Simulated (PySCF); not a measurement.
**Functional dependence of a UV spectrum**

Species: ethyl vinyl ether, C4H8O.
Atom-mapped SMILES: `[CH2:1]=[CH:2][O:3][CH2:4][CH3:5]` (hydrogens: H6, H7 on C1; H8 on C2; H9, H10 on C4; H11, H12, H13 on C5)

Cartesian coordinates in Å at the PBE0-D3(BJ)/def2-SVP level; atoms count from 1:
```xyz
13
C4H8O angstrom
C      2.1956    0.0099   -0.4129
C      1.4402    0.7053    0.4458
O      0.1145    0.6344    0.6312
C     -0.6121   -0.2740   -0.1637
C     -2.0689   -0.1799    0.2147
H      1.7943   -0.7364   -1.0998
H      3.2702    0.1930   -0.4337
H      1.8783    1.4473    1.1209
H     -0.4614   -0.0334   -1.2333
H     -0.2246   -1.2984   -0.0048
H     -2.6664   -0.8819   -0.3849
H     -2.2098   -0.4232    1.2780
H     -2.4500    0.8373    0.0424
```

Linear-response calculations in the def2-SVPD basis (PySCF; singlets by full response, triplets Tamm–Dancoff, core orbitals frozen in the response; HF means time-dependent Hartree–Fock). 'Strongest' is the level of largest summed f among the singlets computed (10 roots, of which the last may lack a degenerate partner); it can jump between rows when another state enters that window. S1 is the lowest singlet of each run and needn't be the same state throughout; f(S1) is that of one state. Isolated species at its PBE0-D3(BJ)/def2-SVP geometry (one conformer only).

```tsv
functional	kind	S1 (eV)	f(S1)	strongest (eV)	T1 (eV)	HOMO (eV)	gap (eV)	ionisation energy, ΔSCF (eV)
LDA	LDA	5.76	0.024	6.76	4.66	-5.69	5.27	9.07
B3LYP	global hybrid, 20% exact exchange	6.13	0.037	7.02	4.44	-6.49	6.99	8.94
PBE0	global hybrid, 25% exact exchange	6.40	0.044	7.12	4.39	-6.70	7.51	8.89
BHandHLYP	global hybrid, 50% exact exchange	6.71	0.056	7.28	4.34	-7.78	9.03	8.83
CAM-B3LYP	range-separated hybrid	6.56	0.053	7.12	4.39	-8.05	9.46	8.99
wB97X-D	range-separated hybrid	6.79	0.068	7.15	4.53	-8.57	11.00	8.94
LC-wPBE	range-separated hybrid	7.18	0.060	7.22	4.26	-9.38	11.86	9.01
HF	Hartree–Fock	7.21	0.071	7.49	3.93	-9.38	12.09	not settled
```

Problem. What does PBE (GGA) give?

Solution. S1 (eV) 5.64, f(S1) 0.020, strongest (eV) 6.81, T1 (eV) 4.47, HOMO (eV) -5.51, gap (eV) 5.32, ionisation energy, ΔSCF (eV) 8.82. S1 runs from 5.64 eV (PBE) to 7.21 eV (HF), a spread of 1.56 eV, while the orbital gap spreads over 6.8 eV. Along PBE (0%), B3LYP (20%), PBE0 (25%), BHandHLYP (50%), HF (100%) S1 rises with the share of exact exchange. −ε(HOMO) comes closest to its own ΔSCF ionisation energy with LC-wPBE (+0.37 eV) and misses most with LDA (-3.38 eV). 'Not settled' means that the ion's SCF failed to converge or may have ended in another state than the lowest.

Cost: 9 timed runs behind this (inputs of 13 atoms) took 13 to 60 s of wall time each (median 52 s), on one thread of Arm Neoverse N1 or Arm Neoverse V1. For example: TDDFT HF/def2-SVPD, 13 s; TDDFT wB97X-D/def2-SVPD, 41 s; TDDFT LC-wPBE/def2-SVPD, 50 s; TDDFT PBE0/def2-SVPD, 53 s; TDDFT B3LYP/def2-SVPD, 53 s; TDDFT CAM-B3LYP/def2-SVPD, 60 s. Each time covers all that its run computed. The hosts were shared with other jobs.
